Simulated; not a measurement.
For non-magnetic 1T (CdI2-type) VSe2 (no spin polarisation, undistorted three-atom cell without the charge-density wave, at both levels), PBE-D3(BJ) (plane waves, PAW) gives:

```
Item                  Value
------------------  -------
lattice constant a  3.288 Å
c axis length       5.994 Å
```

What does r²SCAN-D4 (PAW) give for the same quantities?


- lattice constant a: 3.334 Å (goes up by 1.4 %)
- lattice parameter c: 6.275 Å (rises by 4.7 %)

Changes are worked out from the printed values.

Unless a cell is named, each level is at its own relaxed cell (PBE-D3(BJ) 18.71, r²SCAN-D4 20.14 Å³/atom).

The program's density-functional and Hartree–Fock values are scalar-relativistic unless marked +SOC, with PAW data made under PBE.

The program is a first-principles code.
